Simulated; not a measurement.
TiMo3: from a trial structure to a relaxed crystal

The calculation used DFT PBE, scalar-relativistic, plane waves, PAW. Cutoff 420 eV, Γ-centred k mesh, Gaussian smearing, no spin polarisation in the final step.

The start puts TiMo3 on the TiAl3 (D0_22) structure type (I4/mmm, No. 139), with Mo in place of Al, at a guessed volume.

```xyz
4
Lattice="-1.9157 1.9157 4.2792 1.9157 -1.9157 4.2792 1.9157 1.9157 -4.2792" Properties=species:S:1:pos:R:3 pbc="T T T"
Ti    0.0000    0.0000    0.0000
Mo    0.0000    0.0000    4.2792
Mo    1.9157    0.0000    2.1396
Mo    0.0000    1.9157    2.1396
```

Cell and atoms relax at zero pressure; the relaxation can't lower the symmetry of the start. After a coarse first stage the cell is made exact in the group found at 0.06 Å.

Formation energies are uncorrected and refer to the elements' standard structures at the same level.

Task: What does it relax into?

Result: It keeps I4/mmm (No. 139). The result has the TiAl3 (D0_22) structure. Conventional cell: a = 3.697 Å, c = 9.417 Å. Ti is coordinated by 4 Mo at 2.61 Å and 8 Mo at 2.99 Å; Mo on Wyckoff site b (1 atom of the primitive cell) has 4 Ti at 2.61 Å and 8 Mo at 2.99 Å; Mo on Wyckoff site d (2 atoms of the primitive cell) has 4 Mo at 2.61 Å, 4 Mo at 2.99 Å and 4 Ti at 2.99 Å.

```
Ti Mo
1.0
    -1.84854    1.84854    4.70855
     1.84854   -1.84854    4.70855
     1.84854    1.84854   -4.70855
Ti Mo
1 3
Direct
  0.00000 0.00000 0.00000
  0.50000 0.50000 0.00000
  0.25000 0.75000 0.50000
  0.75000 0.25000 0.50000
```

Task: What are its volume, energy, density and gap?

Result: The volume per atom is 16.09 Å³ and the density is 8.66 g/cm³. The energy over the elements is 0.12 eV/atom. The gap on the 18×18×18 mesh is 0 eV (a metal).

The final run used a 18×18×18 mesh on its 4-atom cell and 0.10 eV smearing. The k mesh leaves about 4 meV/atom of noise in metals. Symmetry constrained the relaxation, so the result can be a saddle point. The steps took roughly 2.2 core-minutes in all.